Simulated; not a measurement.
LAPW volumes and bulk moduli in simple lattices

All-electron LAPW, scalar-relativistic, no spin, Fermi–Dirac smearing 0.136 eV, k-meshes of 8 to 18 points an axis; Birch–Murnaghan fits to pressures. Some or most of these lattices are hypothetical for the element, and V0 is the minimum nearest the starting volume; lattices without a usable fit are left out; mesh and smearing are coarse, and magnetic elements are treated as non-magnetic.

```
element  lattice  functional  V0 (Å³/atom)  B0 (GPa)   B′  k-points per axis
     At      bcc         LDA         36.01        34  5.4                 11
     At      bcc         PBE         40.47        22  5.8                 11
     At      bcc      PBEsol         37.02        31  5.5                 11
     At  diamond         PBE         68.04      10.0  5.5                  8
     At  diamond      PBEsol         63.17      12.6  5.3                  8
     At      fcc         LDA         35.08        36  5.4                 11
     At      fcc         PBE         39.48        22  5.9                 11
     At      fcc      PBEsol         36.04        32  5.6                 11
     At       sc         LDA         42.04        31  5.4                 10
     At       sc         PBE         46.61        21  5.8                  9
```

Give V0 and B0 for sc At in PBEsol.

43.29 Å³/atom and 27.4 GPa.

Give V0 and B0 for diamond At in LDA.

60.49 Å³/atom and 14.9 GPa.
